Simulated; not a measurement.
# C₂H₄ClNO: how energies converge with the basis set

One table from this session's results is given with a row withheld; the runs are named, their logs left out.

The runs use an electronic-structure code, Gaussian basis; one geometry, several basis sets.

The runs, in order: PBE0-D4/def2-SVP; ωB97M-V/def2-SVP; PBE0-D4/def2-QZVPP; ωB97M-V/def2-QZVPP; the functionals' def2-TZVPP values are taken from earlier runs.

### Structure used throughout

An earlier PBE0-D4 in a triple-zeta def2 set relaxation fixed the geometry.

SMILES `C/N=C(/O)Cl`, 9 atoms, charge 0, spin multiplicity 1.

Atoms are counted from 1 here; the program's logs count them from 0.

Bond lengths: C1–N2 1.434 Å, C1–H6 1.093 Å, C1–H7 1.093 Å, C1–H8 1.094 Å, N2–C3 1.244 Å, C3–O4 1.335 Å, C3–Cl5 1.742 Å, O4–H9 0.968 Å. Angles: N2–C1–H6 109.2°, N2–C1–H7 109.1°, N2–C1–H8 113.5°, H6–C1–H7 107.1°, H6–C1–H8 108.8°, H7–C1–H8 108.9°, C1–N2–C3 123.7°, N2–C3–O4 123.6°, N2–C3–Cl5 127.1°, O4–C3–Cl5 109.2°, C3–O4–H9 105.7°.

Geometry (Å):

```
C     0.97547    0.46828    0.80749
N     0.30584   -0.48623   -0.02675
C    -0.77401   -0.26214   -0.60298
O    -1.39591   -1.15213   -1.37990
Cl   -1.71140    1.20559   -0.54680
H     1.97113    0.66356    0.40139
H     1.11299    0.03982    1.80332
H     0.43950    1.41782    0.90153
H    -0.83512   -1.94088   -1.37439
```

Set-up of the first run:

The input, in.yaml:

```yaml
crystal:
  periodic: [false, false, false]
  atoms:
    - {symbol: C, position_ang: [0.975474, 0.468281, 0.807486]}
    - {symbol: N, position_ang: [0.305845, -0.486233, -0.026752]}
    - {symbol: C, position_ang: [-0.774009, -0.262136, -0.602975]}
    - {symbol: O, position_ang: [-1.395914, -1.152126, -1.379899]}
    - {symbol: Cl, position_ang: [-1.711399, 1.205589, -0.546797]}
    - {symbol: H, position_ang: [1.971134, 0.663563, 0.401387]}
    - {symbol: H, position_ang: [1.112986, 0.039822, 1.803315]}
    - {symbol: H, position_ang: [0.439503, 1.417822, 0.901528]}
    - {symbol: H, position_ang: [-0.835119, -1.940882, -1.374394]}
basis:
  gaussian: {orbitals: def2-SVP}
hamiltonian: {xc: pbe0, dispersion: d4}
output: {orbitals: {seedname: orbitals}}
```

On the command line:

```bash
> dft run in.yaml --threads 2 --pin off --events-out ev --progress --plain --max-ram 4352MiB
```

Among the steps run: PBE0-D4 in def2-SVP; ωB97M-V in def2-SVP; PBE0-D4 in def2-QZVPP; ωB97M-V in def2-QZVPP.

One of the session's tables, all rows but one given; the rest of the session is left out.

```
functional       basis  HOMO (eV)  LUMO (eV)
   PBE0-D4    def2-SVP      -7.75       0.66
   PBE0-D4  def2-TZVPP      -7.89       0.36
   PBE0-D4  def2-QZVPP      -7.93       0.25
   ωB97M-V    def2-SVP      -9.96       2.99
   ωB97M-V  def2-TZVPP          ?          ?
   ωB97M-V  def2-QZVPP     -10.18       1.73
```

Q: Estimate the row for ωB97M-V, def2-TZVPP from the others.

**Answer.** HOMO (eV): -10.14; LUMO (eV): 2.36. In the column «HOMO (eV)» it lies between ωB97M-V, def2-QZVPP (-10.18) and ωB97M-V, def2-SVP (-9.96).

Wall time of the runs with 9 atoms in the input: PBE0-D4/def2-SVP single point, 1.5 s; PBE0-D4/def2-TZVPP single point, 4.3 s; wB97M-V/def2-SVP single point, 5.5 s; PBE0-D4/def2-QZVPP single point, 11 s; wB97M-V/def2-TZVPP single point, 16 s; wB97M-V/def2-QZVPP single point, 25 s. They ran on 2 threads of Arm Neoverse V2. This isn't a like-for-like benchmark. The hosts were shared with other jobs. The program was a development build.
